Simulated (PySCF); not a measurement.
PySCF input file for CH₂, SMILES [CH2], multiplicity 3, ωB97X/def2-TZVPD. Geometry: B3LYP-D3(BJ)/def2-TZVPD. The isomer is the one that the SMILES or the coordinates give; other isomers of the formula were not compared.

```python
import numpy as np
from pyscf import gto, scf, dft, lo
from pyscf.data import radii
from pyscf.prop.polarizability import uks as pol

mol = gto.M(
    atom='''
    C     0.00000000   -0.00000000   -0.10298010
    H     0.00000000   -0.99656832    0.30894030
    H     0.00000000    0.99656832    0.30894030
    ''',
    basis='def2-TZVPD',
    charge=0,
    spin=2,
    max_memory=1600,
    verbose=4,
)
mf = dft.UKS(mol, xc='wb97x').density_fit(auxbasis='def2-universal-jkfit')
mf.grids.level = 3
mf.conv_tol = 1e-10
mf.max_cycle = 100
mf.kernel()
fine, coarse = mf.grids, dft.Grids(mol).set(level=1).build(with_non0tab=True)
for _ in range(3):  # follow internal instabilities
    mf.grids = coarse
    mo, _, stable, _ = mf.stability(return_status=True, nroots=4)
    mf.grids = fine
    if stable:
        break
    mf.kernel(mf.make_rdm1(mo, mf.mo_occ))
mf.analyze()

# [left out here: the lines that compute and print the populations, bond orders and multipoles]
```

Output:

```
PySCF version 2.14.0

[INPUT] verbose = 4
[INPUT] num. atoms = 3
[INPUT] num. electrons = 8
[INPUT] charge = 0
[INPUT] spin (= nelec alpha-beta = 2S) = 2
[INPUT] symmetry False subgroup None
[INPUT] Mole.unit = angstrom
[INPUT] Symbol           X                Y                Z      unit          X                Y                Z       unit  Magmom
[INPUT]  1 C      0.000000000000   0.000000000000  -0.102980100000 AA    0.000000000000   0.000000000000  -0.194604185280 Bohr   0.0
[INPUT]  2 H      0.000000000000  -0.996568320000   0.308940300000 AA    0.000000000000  -1.883241189218   0.583812555841 Bohr   0.0
[INPUT]  3 H      0.000000000000   0.996568320000   0.308940300000 AA    0.000000000000   1.883241189218   0.583812555841 Bohr   0.0

nuclear repulsion = 6.15427330166183
number of shells = 23
number of NR pGTOs = 74
number of NR cGTOs = 55
basis = def2-TZVPD
ecp = {}


[settings echo left out]
init E= -38.9276788730932
  alpha nocc = 5  HOMO = -0.147767826071973  LUMO = 0.0721921576058264
  beta  nocc = 3  HOMO = -0.492354601985951  LUMO = -0.190789678968269

WARN: HOMO -0.147767826071973 >= LUMO -0.190789678968269

cycle= 1 E= -39.1400341765037  delta_E= -0.212  |g|= 0.104  |ddm|= 0.768
  alpha nocc = 5  HOMO = -0.366090281766613  LUMO = 0.107967009998834
  beta  nocc = 3  HOMO = -0.565590389852154  LUMO = -0.0233261195633254
  HOMO = -0.366090281767  LUMO = -0.0233261195633  gap/eV = 9.32709
cycle= 2 E= -39.1495513056989  delta_E= -0.00952  |g|= 0.0388  |ddm|= 0.337
  alpha nocc = 5  HOMO = -0.343989150216522  LUMO = 0.114793902712861
  beta  nocc = 3  HOMO = -0.539864532906272  LUMO = -0.000406427715113011
  HOMO = -0.343989150217  LUMO = -0.000406427715113  gap/eV = 9.34936
cycle= 3 E= -39.150775396988  delta_E= -0.00122  |g|= 0.0148  |ddm|= 0.0612
  alpha nocc = 5  HOMO = -0.350571136938136  LUMO = 0.113880534417788
  beta  nocc = 3  HOMO = -0.542392959762822  LUMO = -0.00346242102259353
  HOMO = -0.350571136938  LUMO = -0.00346242102259  gap/eV = 9.44531
cycle= 4 E= -39.1510215080725  delta_E= -0.000246  |g|= 0.00417  |ddm|= 0.0344
  alpha nocc = 5  HOMO = -0.350067637885708  LUMO = 0.11246757268913
  beta  nocc = 3  HOMO = -0.541927370861909  LUMO = -0.00299066755045629
  HOMO = -0.350067637886  LUMO = -0.00299066755046  gap/eV = 9.44445
cycle= 5 E= -39.1510464535993  delta_E= -2.49e-05  |g|= 0.00107  |ddm|= 0.0151
  alpha nocc = 5  HOMO = -0.350233310430678  LUMO = 0.112153929960517
  beta  nocc = 3  HOMO = -0.541653589540122  LUMO = -0.00314868312284844
  HOMO = -0.350233310431  LUMO = -0.00314868312285  gap/eV = 9.44465
cycle= 6 E= -39.1510481017916  delta_E= -1.65e-06  |g|= 0.000189  |ddm|= 0.00403
  alpha nocc = 5  HOMO = -0.35023663514578  LUMO = 0.112106455461117
  beta  nocc = 3  HOMO = -0.541609401943255  LUMO = -0.0030651235885415
  HOMO = -0.350236635146  LUMO = -0.00306512358854  gap/eV = 9.44702
cycle= 7 E= -39.1510481554945  delta_E= -5.37e-08  |g|= 2.97e-05  |ddm|= 0.000457
  alpha nocc = 5  HOMO = -0.350243742388106  LUMO = 0.11209940927812
  beta  nocc = 3  HOMO = -0.541615326391533  LUMO = -0.00308174122891458
  HOMO = -0.350243742388  LUMO = -0.00308174122891  gap/eV = 9.44676
cycle= 8 E= -39.1510481571194  delta_E= -1.62e-09  |g|= 7.13e-06  |ddm|= 0.000141
  alpha nocc = 5  HOMO = -0.350242559324546  LUMO = 0.112100568872368
  beta  nocc = 3  HOMO = -0.541614676838872  LUMO = -0.00307909959839492
  HOMO = -0.350242559325  LUMO = -0.00307909959839  gap/eV = 9.44680
cycle= 9 E= -39.1510481572209  delta_E= -1.01e-10  |g|= 1.69e-06  |ddm|= 4.32e-05
  alpha nocc = 5  HOMO = -0.350242628091266  LUMO = 0.112100397129023
  beta  nocc = 3  HOMO = -0.541615010893072  LUMO = -0.00307975539117322
  HOMO = -0.350242628091  LUMO = -0.00307975539117  gap/eV = 9.44678
cycle= 10 E= -39.1510481572268  delta_E= -5.88e-12  |g|= 2.85e-07  |ddm|= 6.77e-06
  alpha nocc = 5  HOMO = -0.350242589585303  LUMO = 0.11210035665318
  beta  nocc = 3  HOMO = -0.541615024343898  LUMO = -0.00307965780234909
  HOMO = -0.350242589585  LUMO = -0.00307965780235  gap/eV = 9.44678
Extra cycle  E= -39.151048157227  delta_E= -2.13e-13  |g|= 1.22e-07  |ddm|= 1.3e-06
converged SCF energy = -39.151048157227  <S^2> = 2.0070009  2S+1 = 3.0046636
 [note: the LUMO printed on the last alpha line, 0.1121, is the energy of the sixth beta orbital; the lowest empty alpha orbital lies at 0.0781 hartree. The gap, from the alpha HOMO to the beta LUMO, is unaffected]
tot grids = 10128
uhf_internal: lowest eigs of H = [0.46578307 0.50714716 0.53616624 0.54582119]
<class 'pyscf.df.df_jk.DFUKS'> wavefunction is stable in the internal stability analysis
**** SCF Summaries ****
Total Energy =                         -39.151048157226967
Nuclear Repulsion Energy =               6.154273301661829
One-electron Energy =                  -63.961197881671431
Two-electron Energy =                   18.655876422782633
Two-electron Coulomb Energy =           24.732588993243894
DFT Exchange-Correlation Energy =       -6.076712570461261
HOMO-LUMO gap [eV] =                     9.446784548580885
**** MO energy ****
                             alpha | beta                alpha | beta
MO #1   energy= -10.295133659631   | -10.2767458001287  occ= 1 | 1
[...]
MO #21  energy= 0.480883112724943  | 0.504742110793055  occ= 0 | 0
MO #22  energy= 0.535180996176095  | 0.53819649258276   occ= 0 | 0
MO #23  energy= 0.576779633593603  | 0.625005368087081  occ= 0 | 0
MO #24  energy= 0.767348009280735  | 0.783941553711294  occ= 0 | 0
MO #25  energy= 0.816510906791553  | 0.841889801536901  occ= 0 | 0
MO #26  energy= 0.87749910329957   | 0.922484697359227  occ= 0 | 0
MO #27  energy= 0.915432013377533  | 0.965911956047876  occ= 0 | 0
MO #28  energy= 0.915935312181162  | 0.967825941103209  occ= 0 | 0
MO #29  energy= 0.964078862571945  | 0.985900787280365  occ= 0 | 0
MO #30  energy= 1.07725799874548   | 1.09350741333491   occ= 0 | 0
MO #31  energy= 1.52267444496515   | 1.6060019866064    occ= 0 | 0
MO #32  energy= 1.64289952898805   | 1.72412002998897   occ= 0 | 0
MO #33  energy= 1.72527186462445   | 1.76208827048889   occ= 0 | 0
MO #34  energy= 1.81863141874763   | 1.84783560518052   occ= 0 | 0
MO #35  energy= 1.91859854460876   | 1.9403154209011    occ= 0 | 0
MO #36  energy= 1.94211630034742   | 1.95616728269288   occ= 0 | 0
MO #37  energy= 2.09444884280664   | 2.11319751422953   occ= 0 | 0
MO #38  energy= 2.16184149713975   | 2.1792729776359    occ= 0 | 0
MO #39  energy= 2.42658075253624   | 2.45836767614667   occ= 0 | 0
MO #40  energy= 2.46470745768996   | 2.47490049901996   occ= 0 | 0
MO #41  energy= 2.66577937400551   | 2.69632566224977   occ= 0 | 0
MO #42  energy= 2.71435022156867   | 2.74665972069064   occ= 0 | 0
MO #43  energy= 2.7518366191352    | 2.84675587467522   occ= 0 | 0
MO #44  energy= 2.77136796352406   | 2.86615629844446   occ= 0 | 0
MO #45  energy= 3.10697394943637   | 3.18760501148164   occ= 0 | 0
MO #46  energy= 3.15019745238724   | 3.23126677048421   occ= 0 | 0
MO #47  energy= 3.15085006161427   | 3.28421444929721   occ= 0 | 0
MO #48  energy= 3.15165624973126   | 3.28757772473996   occ= 0 | 0
MO #49  energy= 3.23410148661142   | 3.30953191799482   occ= 0 | 0
MO #50  energy= 3.3382151208244    | 3.40097375267819   occ= 0 | 0
MO #51  energy= 3.61095258737322   | 3.64515696290755   occ= 0 | 0
MO #52  energy= 3.62416017665849   | 3.68208780918041   occ= 0 | 0
MO #53  energy= 4.24711142127602   | 4.3102506898673    occ= 0 | 0
MO #54  energy= 4.55600828226996   | 4.59581704252818   occ= 0 | 0
MO #55  energy= 21.9676878206536   | 22.008373819307    occ= 0 | 0

To work with the spin densities directly, `use mulliken_meta_spin()` only printing them here.

 ** Mulliken spin pop alpha/beta on meta-lowdin orthogonal AOs **
 ** Mulliken Spin Density (per AO)  **
spin_pop of  0 C 1s       -0.00003
spin_pop of  0 C 2s        0.17246
spin_pop of  0 C 3s        0.00227
spin_pop of  0 C 4s       -0.00003
spin_pop of  0 C 5s       -0.00003
spin_pop of  0 C 6s        0.00001
spin_pop of  0 C 2px       0.98963
spin_pop of  0 C 2py       0.03847
spin_pop of  0 C 2pz       0.85753
spin_pop of  0 C 3px       0.00468
spin_pop of  0 C 3py       0.00097
spin_pop of  0 C 3pz       0.00156
spin_pop of  0 C 4px       0.00019
spin_pop of  0 C 4py       0.00012
spin_pop of  0 C 4pz       0.00016
spin_pop of  0 C 3dxy     -0.00000
spin_pop of  0 C 3dyz     -0.00005
spin_pop of  0 C 3dz^2    -0.00004
spin_pop of  0 C 3dxz      0.00012
spin_pop of  0 C 3dx2-y2   -0.00055
spin_pop of  0 C 4dxy     -0.00000
spin_pop of  0 C 4dyz     -0.00003
spin_pop of  0 C 4dz^2    -0.00001
spin_pop of  0 C 4dxz      0.00002
spin_pop of  0 C 4dx2-y2   -0.00017
spin_pop of  0 C 5dxy      0.00000
spin_pop of  0 C 5dyz      0.00003
spin_pop of  0 C 5dz^2     0.00002
spin_pop of  0 C 5dxz      0.00000
spin_pop of  0 C 5dx2-y2    0.00010
spin_pop of  0 C 4f-3     -0.00017
spin_pop of  0 C 4f-2      0.00000
spin_pop of  0 C 4f-1     -0.00006
spin_pop of  0 C 4f+0      0.00002
spin_pop of  0 C 4f+1      0.00000
spin_pop of  0 C 4f+2      0.00007
spin_pop of  0 C 4f+3      0.00013
spin_pop of  1 H 1s       -0.03853
spin_pop of  1 H 2s        0.00092
spin_pop of  1 H 3s        0.00024
spin_pop of  1 H 2px       0.00181
spin_pop of  1 H 2py       0.00007
spin_pop of  1 H 2pz       0.00051
spin_pop of  1 H 3px       0.00080
spin_pop of  1 H 3py       0.00008
spin_pop of  1 H 3pz       0.00039
spin_pop of  2 H 1s       -0.03853
spin_pop of  2 H 2s        0.00092
spin_pop of  2 H 3s        0.00024
spin_pop of  2 H 2px       0.00181
spin_pop of  2 H 2py       0.00007
spin_pop of  2 H 2pz       0.00051
spin_pop of  2 H 3px       0.00080
spin_pop of  2 H 3py       0.00008
spin_pop of  2 H 3pz       0.00039
 ** Mulliken Spin Density (per atom)  **
spin density of  0 C =      2.06740
spin density of  1 H =     -0.03370
spin density of  2 H =     -0.03370
 ** Mulliken pop alpha/beta on meta-lowdin orthogonal AOs **
 ** Mulliken pop       alpha | beta **
pop of  0 C 1s        0.99995 | 0.99997
pop of  0 C 2s        0.70338 | 0.53091
pop of  0 C 3s        0.00299 | 0.00072
pop of  0 C 4s        0.00025 | 0.00028
pop of  0 C 5s        0.00000 | 0.00003
pop of  0 C 6s        0.00001 | 0.00000
pop of  0 C 2px       0.98963 | 0.00000
pop of  0 C 2py       0.58069 | 0.54222
pop of  0 C 2pz       0.88249 | 0.02497
pop of  0 C 3px       0.00468 | 0.00000
pop of  0 C 3py       0.00309 | 0.00213
pop of  0 C 3pz       0.00214 | 0.00057
pop of  0 C 4px       0.00019 | 0.00000
pop of  0 C 4py       0.00014 | 0.00002
pop of  0 C 4pz       0.00016 | 0.00000
pop of  0 C 3dxy     -0.00000 | 0.00000
pop of  0 C 3dyz      0.00148 | 0.00153
pop of  0 C 3dz^2     0.00005 | 0.00009
pop of  0 C 3dxz      0.00012 | 0.00000
pop of  0 C 3dx2-y2    0.00078 | 0.00132
pop of  0 C 4dxy     -0.00000 | 0.00000
pop of  0 C 4dyz      0.00000 | 0.00003
pop of  0 C 4dz^2     0.00003 | 0.00004
pop of  0 C 4dxz      0.00002 | 0.00000
pop of  0 C 4dx2-y2    0.00005 | 0.00022
pop of  0 C 5dxy      0.00000 | 0.00000
pop of  0 C 5dyz      0.00003 | 0.00001
pop of  0 C 5dz^2     0.00003 | 0.00001
pop of  0 C 5dxz      0.00000 | 0.00000
pop of  0 C 5dx2-y2    0.00015 | 0.00005
pop of  0 C 4f-3      0.00021 | 0.00038
pop of  0 C 4f-2      0.00000 | 0.00000
pop of  0 C 4f-1      0.00002 | 0.00008
pop of  0 C 4f+0      0.00010 | 0.00008
pop of  0 C 4f+1      0.00000 | 0.00000
pop of  0 C 4f+2      0.00027 | 0.00020
pop of  0 C 4f+3      0.00013 | 0.00000
pop of  1 H 1s        0.40366 | 0.44219
pop of  1 H 2s        0.00338 | 0.00245
pop of  1 H 3s        0.00154 | 0.00130
pop of  1 H 2px       0.00181 | 0.00000
pop of  1 H 2py       0.00071 | 0.00064
pop of  1 H 2pz       0.00077 | 0.00027
pop of  1 H 3px       0.00080 | 0.00000
pop of  1 H 3py       0.00025 | 0.00017
pop of  1 H 3pz       0.00044 | 0.00005
pop of  2 H 1s        0.40366 | 0.44219
pop of  2 H 2s        0.00338 | 0.00245
pop of  2 H 3s        0.00154 | 0.00130
pop of  2 H 2px       0.00181 | 0.00000
pop of  2 H 2py       0.00071 | 0.00064
pop of  2 H 2pz       0.00077 | 0.00027
pop of  2 H 3px       0.00080 | 0.00000
pop of  2 H 3py       0.00025 | 0.00017
pop of  2 H 3pz       0.00044 | 0.00005
In total             5.00000 | 3.00000
 [note: PySCF takes these on meta-Lowdin orbitals]
 ** Mulliken atomic charges   ( Nelec_alpha | Nelec_beta ) **
charge of  0C =     -0.27916  (     4.17328      2.10588 )
charge of  1H =      0.13958  (     0.41336      0.44706 )
charge of  2H =      0.13958  (     0.41336      0.44706 )
Dipole moment(X, Y, Z, Debye):  0.00000,  0.00000,  0.62439
Mulliken charges [-0.6085  0.3043  0.3043] spin [1.713  0.1435 0.1435]
lowdin charges [ 0.1198 -0.0599 -0.0599] spin [1.7379 0.1311 0.1311]
meta_lowdin charges [-0.2792  0.1396  0.1396] spin [ 2.0674 -0.0337 -0.0337]
bond order C1-H2: Mayer 0.902, Wiberg (Lowdin) 1.247
bond order C1-H3: Mayer 0.902, Wiberg (Lowdin) 1.247
bond order H2-H3: Mayer 0.014, Wiberg (Lowdin) 0.181
dipole / D [0.     0.     0.6244] traceless quadrupole (Buckingham) / D A [[-1.462   0.      0.    ]
 [ 0.      2.1687  0.    ]
 [ 0.      0.     -0.7067]]
ESP charges [-0.383   0.1915  0.1915]
Isotropic polarizability 14.4668855345
Polarizability anisotropy 1.64106196848
```

Self-consistency was reached.
